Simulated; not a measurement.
# Na + FF (NaF₂) radical: an exchange reaction of three atoms

A grid of calculations on Na + FF (F2Na), spin multiplicity 2, to see where the energy is lowest and how it rises around there.

Program: an electronic-structure code. Level of theory: UKS BHLYP-D4/def2-TZVPD. These are calculated values, not measurements.

## Step 1: Reference run: F2, relaxed

input.yaml

```yaml
crystal:
  periodic: [false, false, false]
  atoms:
    - { symbol: F, position_ang: [0.0, 0.0, 0.0] }
    - { symbol: F, position_ang: [1.2, 0.0, 0.0] }
basis:
  gaussian: { orbitals: def2-TZVPD }
hamiltonian:
  xc: { name: BHLYP }
  dispersion: d4
output:
  forces: true
relax:
  f_tol: 0.003
  max_steps: 120
```

On the command line:

```sh
> dft run input.yaml --threads 1 --pin off --max-ram 2560MiB --backend cpu --events-out ev --progress --plain --runs-dir out
```

The log of the run:

```text
Warning: RAYON_NUM_THREADS=1 ignored (pool sized by the plan → 1); use --threads N
The last accepted step is kept in <dir> (removed where the run ends without a failure and the disk answers)
Engine: dft, aarch64-unknown-linux-gnu
Functional definition: BHLYP
  parameter a = 0.5
  exchange = (1 - a)*b88_x + a*exact_x
  correlation = lyp_c
438 factors; their error is unknown
mean field evaluation 1: about -5427.7705 eV, gradient 2.1e1 eV
mean field evaluation 2: about -5428.1769 eV, gradient 7.5e0 eV
mean field evaluation 4: about -5428.2269 eV, gradient 4.0e-1 eV
mean field evaluation 8: about -5428.2674 eV, gradient 8.5e-4 eV
mean field -5428.26735125 eV, -199.4851457468 hartree, gradient 5.2e-6 eV, S^2 0.000000; 0 other end points of the search recorded, 0 dependent functions left out
the calculation of the forces begins
reference -5428.26746533 eV, -199.4851499389 hartree; 9, 9 occupied and 71, 71 virtual orbitals, 438 factors
relax step   1: F+E_penalty+E_count = -5428.27237934 eV  Δ(F+E_penalty+E_count) = +0.000e0 eV  max|allowed force component| = 1.228e1 eV/Å  Δτ_max = 0.0000 Å  (29 SCF iters, accepted)
these checks for a lower state are left out or cut short: starts, cluster_reference, orbital_swaps, neighbouring_geometries, increment
438 factors; their error is unknown
mean field evaluation 16: about -5429.0215 eV, gradient 2.4e-1 eV
mean field -5429.05667429 eV, -199.5141528332 hartree, gradient 8.6e-6 eV, S^2 0.000000; 0 other end points of the search recorded, 0 dependent functions left out
the calculation of the forces begins
reference -5429.05678261 eV, -199.5141568140 hartree; 9, 9 occupied and 71, 71 virtual orbitals, 438 factors
relax step   2: F+E_penalty+E_count = -5429.06169827 eV  Δ(F+E_penalty+E_count) = -7.893e-1 eV  max|allowed force component| = 2.218e0 eV/Å  Δτ_max = 0.0590 Å  (37 SCF iters, accepted)
these checks for a lower state are left out or cut short: starts, cluster_reference, orbital_swaps, neighbouring_geometries, increment
438 factors; their error is unknown
mean field -5429.09815026 eV, -199.5156770473 hartree, gradient 8.5e-6 eV, S^2 0.000000; 0 other end points of the search recorded, 0 dependent functions left out
the calculation of the forces begins
reference -5429.09825786 eV, -199.5156810013 hartree; 9, 9 occupied and 71, 71 virtual orbitals, 438 factors
relax step   3: F+E_penalty+E_count = -5429.10317284 eV  Δ(F+E_penalty+E_count) = -4.147e-2 eV  max|allowed force component| = 5.487e-1 eV/Å  Δτ_max = 0.0153 Å  (32 SCF iters, accepted)
these checks for a lower state are left out or cut short: starts, cluster_reference, orbital_swaps, neighbouring_geometries, increment
438 factors; their error is unknown
mean field evaluation 32: about -5429.0649 eV, gradient 1.3e0 eV
mean field -5429.10111612 eV, -199.5157860404 hartree, gradient 8.5e-6 eV, S^2 0.000000; 0 other end points of the search recorded, 0 dependent functions left out
the calculation of the forces begins
reference -5429.10122348 eV, -199.5157899859 hartree; 9, 9 occupied and 71, 71 virtual orbitals, 438 factors
relax step   4: F+E_penalty+E_count = -5429.10613802 eV  Δ(F+E_penalty+E_count) = -2.965e-3 eV  max|allowed force component| = 1.049e-1 eV/Å  Δτ_max = 0.0068 Å  (32 SCF iters, accepted)
these checks for a lower state are left out or cut short: starts, cluster_reference, orbital_swaps, neighbouring_geometries, increment
438 factors; their error is unknown
mean field -5429.10123139 eV, -199.5157902768 hartree, gradient 9.1e-6 eV, S^2 0.000000; 0 other end points of the search recorded, 0 dependent functions left out
the calculation of the forces begins
reference -5429.10133880 eV, -199.5157942238 hartree; 9, 9 occupied and 71, 71 virtual orbitals, 438 factors
relax step   5: F+E_penalty+E_count = -5429.10625343 eV  Δ(F+E_penalty+E_count) = -1.154e-4 eV  max|allowed force component| = 1.830e-2 eV/Å  Δτ_max = 0.0013 Å  (33 SCF iters, accepted)
these checks for a lower state are left out or cut short: starts, cluster_reference, orbital_swaps, neighbouring_geometries, increment
438 factors; their error is unknown
mean field -5429.10123500 eV, -199.5157904092 hartree, gradient 8.6e-6 eV, S^2 0.000000; 0 other end points of the search recorded, 0 dependent functions left out
the calculation of the forces begins
reference -5429.10134240 eV, -199.5157943560 hartree; 9, 9 occupied and 71, 71 virtual orbitals, 438 factors
relax step   6: F+E_penalty+E_count = -5429.10625702 eV  Δ(F+E_penalty+E_count) = -3.584e-6 eV  max|allowed force component| = 4.861e-5 eV/Å  Δτ_max = 0.0002 Å  (32 SCF iters, accepted)
438 factors; their error is unknown
mean field evaluation 64: about -5429.0272 eV, gradient 6.3e0 eV
mean field -5429.10123500 eV, -199.5157904092 hartree, gradient 8.6e-6 eV, S^2 0.000000; 1 other end points of the search recorded, 0 dependent functions left out
the calculation of the forces begins
reference -5429.10134240 eV, -199.5157943560 hartree; 9, 9 occupied and 71, 71 virtual orbitals, 438 factors
Total energy: -5429.10636442 eV, -199.5159789118 hartree
Atom 0 at    -0.079942     0.000000     0.000000 Å, force     0.000049    -0.000000    -0.000000 eV/Å
Atom 1 at     1.279942    -0.000000    -0.000000 Å, force    -0.000049    -0.000000     0.000000 eV/Å
Dipole moment:     0.000000     0.000000     0.000000 e Å
```

Wall time 5.5 s (1 thread of Arm Neoverse V1, shared host); peak memory 0.1 GiB.

Step by step:

```tsv
step	energy from step 1 (eV)	largest force component (eV/Å)
1	0.0000	12.2759
2	-0.7893	2.2181
3	-0.8308	0.5487
4	-0.8338	0.1049
5	-0.8339	0.0183
6	-0.8339	0.0000
```

The bond:

```tsv
bond	before (Å)	after (Å)	change (Å)
F1–F2	1.200	1.360	+0.160
```

## Step 2: The grid

First coordinate, distance Na1–F2: 12 values from 1.808 to 4.208 Å. Second coordinate, distance F2–F3: 12 values from 0.960 to 3.360 Å.

Nothing else is relaxed (the angle Na1–F2–F3 is fixed at 100 degrees). Energies count from Na far from the relaxed FF (each part in its own basis).

Below, 3 of the grid's runs; all are launched alike.

## Step 3: Grid point distance Na1–F2 = 1.914 Å, distance F2–F3 = 2.051 Å

input.yaml

```yaml
crystal:
  periodic: [false, false, false]
  atoms:
    - { symbol: Na, position_ang: [-1.914, 0.0, 0.0] }
    - { symbol: F, position_ang: [0.0, 0.0, 0.0] }
    - { symbol: F, position_ang: [0.356152, 2.019841, 0.0] }
magnetization:
  spin_polarized: true
  initial_magnetization: 1
basis:
  gaussian: { orbitals: def2-TZVPD }
hamiltonian:
  xc: { name: BHLYP }
  dispersion: d4
output:
  forces: true
```

On the command line:

```sh
> dft run input.yaml --threads 1 --pin off --max-ram 2560MiB --backend cpu --events-out ev --progress --plain --runs-dir out
```

The log of the run:

```text
Warning: RAYON_NUM_THREADS=1 ignored (pool sized by the plan → 1); use --threads N
[... 5 set-up lines as earlier in the session ...]
780 factors; their error is unknown
mean field evaluation 1: about -9846.5704 eV, gradient 2.6e1 eV
mean field evaluation 2: about -9845.9698 eV, gradient 3.1e1 eV
mean field evaluation 4: about -9848.6795 eV, gradient 1.1e0 eV
mean field evaluation 8: about -9848.8078 eV, gradient 1.5e-1 eV
mean field evaluation 16: about -9848.8080 eV, gradient 6.1e-4 eV
mean field evaluation 32: about -9848.6276 eV, gradient 2.4e0 eV
mean field -9848.80800793 eV, -361.9370185296 hartree, gradient 2.5e-5 eV, S^2 0.758955; 3 other end points of the search recorded, 0 dependent functions left out
the calculation of the forces begins
reference -9848.80815771 eV, -361.9370240340 hartree; 15, 14 occupied and 100, 101 virtual orbitals, 780 factors
Total energy: -9848.83484703 eV, -361.9380048485 hartree
Atom 0 at    -1.914000     0.000000     0.000000 Å, force    -0.247061     0.193999    -0.000000 eV/Å
Atom 1 at     0.000000     0.000000     0.000000 Å, force     0.475168     0.057089     0.000000 eV/Å
Atom 2 at     0.356152     2.019841     0.000000 Å, force    -0.228107    -0.251087    -0.000000 eV/Å
Dipole moment:    -1.761459    -0.402245     0.000000 e Å
```

Run time: 10 s. Hardware: 1 thread of Arm Neoverse V1, shared host; peak memory 0.29 GiB.

Energy on the map's scale: −4.2 eV.

## Step 4: The run at distance Na1–F2 = 1.808 Å, distance F2–F3 = 1.821 Å

input.yaml

```yaml
crystal:
  periodic: [false, false, false]
  atoms:
    - { symbol: Na, position_ang: [-1.808, 0.0, 0.0] }
    - { symbol: F, position_ang: [0.0, 0.0, 0.0] }
    - { symbol: F, position_ang: [0.316213, 1.793335, 0.0] }
magnetization:
  spin_polarized: true
  initial_magnetization: 1
basis:
  gaussian: { orbitals: def2-TZVPD }
hamiltonian:
  xc: { name: BHLYP }
  dispersion: d4
output:
  forces: true
```

On the command line:

```sh
> dft run input.yaml --threads 1 --pin off --max-ram 2560MiB --backend cpu --events-out ev --progress --plain --runs-dir out
```

The log of the run:

```text
Warning: RAYON_NUM_THREADS=1 ignored (pool sized by the plan → 1); use --threads N
[... 5 set-up lines as earlier in the session ...]
780 factors; their error is unknown
mean field evaluation 1: about -9846.4568 eV, gradient 2.6e1 eV
mean field evaluation 2: about -9846.2770 eV, gradient 2.9e1 eV
mean field evaluation 4: about -9848.5337 eV, gradient 1.7e0 eV
mean field evaluation 8: about -9848.6469 eV, gradient 1.4e-1 eV
mean field evaluation 16: about -9848.6470 eV, gradient 4.8e-4 eV
mean field -9848.64701637 eV, -361.9311021990 hartree, gradient 4.7e-5 eV, S^2 0.758837; 0 other end points of the search recorded, 0 dependent functions left out
the calculation of the forces begins
reference -9848.64716231 eV, -361.9311075622 hartree; 15, 14 occupied and 100, 101 virtual orbitals, 780 factors
Total energy: -9848.67132838 eV, -361.9319956486 hartree
Atom 0 at    -1.808000     0.000000     0.000000 Å, force    -1.920679     0.297646    -0.000000 eV/Å
Atom 1 at     0.000000     0.000000     0.000000 Å, force     2.020102    -1.435586     0.000000 eV/Å
Atom 2 at     0.316213     1.793335     0.000000 Å, force    -0.099423     1.137939    -0.000000 eV/Å
Dipole moment:    -1.683064    -0.497269     0.000000 e Å
```

Wall time 5.1 s (1 thread of Arm Neoverse V1, shared host); peak memory 0.22 GiB.

That is −4.0 eV from the zero.

## Step 5: The run at distance Na1–F2 = 2.070 Å, distance F2–F3 = 1.604 Å

input.yaml

```yaml
crystal:
  periodic: [false, false, false]
  atoms:
    - { symbol: Na, position_ang: [-2.07, 0.0, 0.0] }
    - { symbol: F, position_ang: [0.0, 0.0, 0.0] }
    - { symbol: F, position_ang: [0.278532, 1.579632, 0.0] }
magnetization:
  spin_polarized: true
  initial_magnetization: 1
basis:
  gaussian: { orbitals: def2-TZVPD }
hamiltonian:
  xc: { name: BHLYP }
  dispersion: d4
output:
  forces: true
```

On the command line:

```sh
> dft run input.yaml --threads 1 --pin off --max-ram 2560MiB --backend cpu --events-out ev --progress --plain --runs-dir out
```

The log of the run:

```text
Warning: RAYON_NUM_THREADS=1 ignored (pool sized by the plan → 1); use --threads N
[... 5 set-up lines as earlier in the session ...]
780 factors; their error is unknown
mean field evaluation 1: about -9845.8407 eV, gradient 2.6e1 eV
mean field evaluation 2: about -9845.5778 eV, gradient 3.0e1 eV
mean field evaluation 4: about -9847.9459 eV, gradient 1.5e0 eV
mean field evaluation 8: about -9848.0533 eV, gradient 1.4e-1 eV
mean field evaluation 16: about -9848.0534 eV, gradient 1.5e-4 eV
mean field -9848.05343890 eV, -361.9092886291 hartree, gradient 1.5e-5 eV, S^2 0.757356; 0 other end points of the search recorded, 0 dependent functions left out
the calculation of the forces begins
reference -9848.05358437 eV, -361.9092939750 hartree; 15, 14 occupied and 100, 101 virtual orbitals, 780 factors
Total energy: -9848.07745533 eV, -361.9101712166 hartree
Atom 0 at    -2.070000     0.000000     0.000000 Å, force     0.935726     0.306435     0.000000 eV/Å
Atom 1 at     0.000000     0.000000     0.000000 Å, force    -1.534691    -5.980690     0.000000 eV/Å
Atom 2 at     0.278532     1.579632     0.000000 Å, force     0.598965     5.674255    -0.000000 eV/Å
Dipole moment:    -1.944875    -0.574860     0.000000 e Å
```

Run time: 5 s. Hardware: 1 thread of Arm Neoverse V1, shared host; peak memory 0.22 GiB.

That is −3.4 eV from the zero.

## Step 6: All points together

120 points were computed, and 24 have no value (skipped by design, atoms too close, or no result). Energies in eV, from Na far from the relaxed FF (each part in its own basis):

```
distance F2–F3 (Å) ↓, distance Na1–F2 (Å) →  1.808  1.914  2.070  2.251  2.452  2.669  2.899  3.142  3.394  3.657  3.928  4.208
                                      3.360   −3.7      –   −3.7      –   −3.0   −2.6   −2.2   −1.8   −1.5   −1.2   −0.9      –
                                      3.080   −3.8   −3.8   −3.7   −3.5   −3.1   −2.7   −2.3   −1.9   −1.5   −1.2   −0.9   −0.7
                                      2.809   −3.8      –   −3.8      –   −3.1      –   −2.4      –   −1.6      –   −1.0      –
                                      2.546   −3.9   −4.0   −3.9   −3.6   −3.2   −2.9   −2.5   −2.1   −1.8   −1.5   −1.2   −1.0
                                      2.294   −4.0   −4.1   −4.0      –   −3.4   −3.0   −2.6   −2.3   −1.9      –   −1.4      –
                                      2.051   −4.1   −4.2   −4.1   −3.9   −3.5   −3.2   −2.8   −2.4   −2.1   −1.8   −1.6   −1.4
                                      1.821   −4.0      –   −4.1      –   −3.5      –   −2.8      –   −2.1   −1.8   −1.6      –
                                      1.604   −3.4   −3.5   −3.4   −3.2   −2.9   −2.5   −2.2   −1.8   −1.5   −1.2   −1.0   −0.7
                                      1.403   −1.2   −1.4   −1.3      –   −0.8   −0.5   −0.3      –   −0.1      –    0.0      –
                                      1.222    1.6    1.3    1.0    0.8    0.7    0.7    0.6    0.6    0.6    0.6    0.6    0.6
                                      1.066    5.0      –    4.3    4.1    4.0    3.9    3.9      –    3.8      –    3.8    3.8
                                      0.960   10.6   10.2    9.9    9.7    9.6    9.5    9.4    9.4    9.4    9.4    9.4    9.4
```

On the same grid, largest force on an atom (eV/Å):

| distance F2–F3 (Å) ↓, distance Na1–F2 (Å) → | 1.808 | 1.914 | 2.070 | 2.251 | 2.452 | 2.669 | 2.899 | 3.142 | 3.394 | 3.657 | 3.928 | 4.208 |
| --- | --- | --- | --- | --- | --- | --- | --- | --- | --- | --- | --- | --- |
| 3.360 | 2 | – | 1 | – | 2 | 2 | 2 | 2 | 1 | 1 | 1 | – |
| 3.080 | 2 | 0 | 1 | 2 | 2 | 2 | 2 | 2 | 1 | 1 | 1 | 1 |
| 2.809 | 2 | – | 1 | – | 2 | – | 2 | – | 1 | – | 1 | – |
| 2.546 | 2 | 0 | 1 | 2 | 2 | 2 | 2 | 1 | 1 | 1 | 1 | 1 |
| 2.294 | 2 | 0 | 1 | – | 2 | 2 | 2 | 1 | 1 | – | 1 | – |
| 2.051 | 2 | 0 | 1 | 2 | 2 | 2 | 2 | 1 | 1 | 1 | 1 | 1 |
| 1.821 | 2 | – | 2 | – | 2 | – | 2 | – | 2 | 1 | 1 | – |
| 1.604 | 6 | 6 | 6 | 6 | 6 | 6 | 6 | 6 | 6 | 6 | 6 | 6 |
| 1.403 | 17 | 17 | 17 | – | 16 | 13 | 8 | – | 2 | – | 1 | – |
| 1.222 | 11 | 11 | 10 | 10 | 10 | 10 | 10 | 10 | 10 | 10 | 10 | 10 |
| 1.066 | 36 | – | 36 | 36 | 36 | 36 | 36 | – | 36 | – | 36 | 36 |
| 0.960 | 73 | 73 | 73 | 73 | 73 | 73 | 73 | 73 | 73 | 73 | 73 | 73 |

## Step 7: Results

```
                                            quantity                                                                                                                                         value
                                        lowest point                                                                                  distance Na1–F2 = 1.914 Å, distance F2–F3 = 2.051 Å, −4.2 eV
highest computed point (blank points may lie higher)                                                                 distance Na1–F2 = 1.808 Å, distance F2–F3 = 0.960 Å, 14.7 eV above the lowest
                     largest force on an atom (eV/Å)  0 at distance Na1–F2 = 1.914 Å, distance F2–F3 = 3.080 Å to 73 at distance Na1–F2 = 1.808 Å, distance F2–F3 = 0.960 Å; 0 at the lowest point
                             time for the whole task                                                                                                               19 min on 1 thread, shared host
```

In words: The lowest computed point is at distance Na1–F2 = 1.914 Å, distance F2–F3 = 2.051 Å, −4.2 eV from Na far from the relaxed FF (each part in its own basis). The highest computed point, distance Na1–F2 = 1.808 Å, distance F2–F3 = 0.960 Å, lies 14.7 eV above the lowest. Between some neighbouring points the energy changes steeply, from close contacts of the rigid frames or a change of state; the map doesn't tell which.
